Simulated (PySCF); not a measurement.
Species: 1,3,5-hexatriyne, C6H2.
Numbering: `[CH:1]#[C:2][C:3]#[C:4][C:5]#[CH:6]` (hydrogens: H7 on C1; H8 on C6)

Computed with PySCF at PBE0/def2-SVPD, non-relativistic, on one gas-phase PBE0-D3(BJ)/def2-SVP geometry that isn't relaxed in the solvent. The solvent is an IEF-PCM continuum (Bondi radii, 1.10 Å for H, scaled by 1.2), and excitations are vertical TDDFT with non-equilibrium linear response and a frozen core. Only the electrostatic response of the medium enters.

Gas-phase singlets (H = HOMO, L = LUMO):

```json
{"state": "S1", "E (eV)": "3.724", "λ (nm)": "333", "f": "0.000", "leading configurations": "H→L+1 47%, H-1→L 47%"}
{"state": "S2", "E (eV)": "3.896", "λ (nm)": "318", "f": "0.000", "leading configurations": "H-1→L+1 32%, H→L 32%, H-1→L 18%"}
{"state": "S3", "E (eV)": "3.896", "λ (nm)": "318", "f": "0.000", "leading configurations": "H-1→L 32%, H→L+1 32%, H→L 18%"}
{"state": "S4", "E (eV)": "5.777", "λ (nm)": "215", "f": "0.000", "leading configurations": "H-2→L+1 42%, H-3→L 42%"}
{"state": "S5", "E (eV)": "6.011", "λ (nm)": "206", "f": "0.000", "leading configurations": "H-3→L+1 32%, H-2→L 32%, H-3→L 14%"}
```

Question: What are the lowest 5 singlets in chloroform (ε = 4.711)?

Answer: 
| state | E (eV) | λ (nm) | f | leading configurations | change by rank (eV) |
| --- | --- | --- | --- | --- | --- |
| S1 | 3.747 | 331 | 0.000 | H→L 49%, H-1→L+1 49% | +0.023 |
| S2 | 3.911 | 317 | 0.000 | H-1→L+1 45%, H→L 45% | +0.015 |
| S3 | 3.911 | 317 | 0.000 | H-1→L 45%, H→L+1 45% | +0.015 |
| S4 | 5.806 | 214 | 0.000 | H-2→L 45%, H-3→L+1 45% | +0.029 |
| S5 | 6.027 | 206 | 0.000 | H-3→L+1 45%, H-2→L 44% | +0.016 |

Question: Give the list for dichloromethane (ε = 8.93), n² = 2.03.

Answer: 
| state | E (eV) | λ (nm) | f | leading configurations | change by rank (eV) |
| --- | --- | --- | --- | --- | --- |
| S1 | 3.752 | 330 | 0.000 | H→L 49%, H-1→L+1 49% | +0.028 |
| S2 | 3.916 | 317 | 0.000 | H-1→L+1 47%, H→L 47% | +0.020 |
| S3 | 3.916 | 317 | 0.000 | H-1→L 47%, H→L+1 47% | +0.020 |
| S4 | 5.812 | 213 | 0.000 | H-2→L 45%, H-3→L+1 45% | +0.035 |
| S5 | 6.033 | 206 | 0.000 | H-3→L+1 46%, H-2→L 46% | +0.022 |

Question: How do the frontier levels move from gas to dichloromethane?

Answer: 
```tsv
orbital	gas (eV)	solvent (eV)	change (eV)	Löwdin shares, gas	Löwdin shares, solvent
LUMO+2	0.93	0.82	-0.11	C1 18 %, C6 18 %, C4 16 %, C3 16 %	C4 20 %, C3 20 %, C5 16 %, C2 16 %
LUMO+1	-1.83	-1.88	-0.05	C1 18 %, C6 18 %, C4 16 %, C3 16 %	C1 18 %, C6 18 %, C4 16 %, C3 16 %
LUMO	-1.83	-1.88	-0.05	C6 18 %, C1 18 %, C3 16 %, C4 16 %	C1 18 %, C6 18 %, C4 16 %, C3 16 %
HOMO	-7.29	-7.37	-0.08	C1 18 %, C6 18 %, C4 17 %, C3 17 %	C1 18 %, C6 18 %, C4 17 %, C3 17 %
HOMO-1	-7.29	-7.37	-0.08	C1 18 %, C6 18 %, C4 17 %, C3 17 %	C1 18 %, C6 18 %, C4 17 %, C3 17 %
HOMO-2	-9.42	-9.50	-0.08	C2 23 %, C5 23 %, C6 18 %, C1 18 %	C5 23 %, C2 23 %, C6 18 %, C1 18 %
HOMO-3	-9.42	-9.50	-0.08	C2 23 %, C5 23 %, C6 18 %, C1 18 %	C5 23 %, C2 23 %, C6 18 %, C1 18 %
```

The HOMO–LUMO gap goes from 5.46 to 5.49 eV. Rows go by rank; for LUMO+2 the atom shares or the degeneracy differ between the runs, so the row needn't follow one orbital. Shares within a degenerate set are those of one arbitrary member.

Cost: about 10 s of CPU time on one thread; the machine was shared, so the figure is rough. This is the whole response run at PBE0/def2-SVPD in dichloromethane, SCF included.
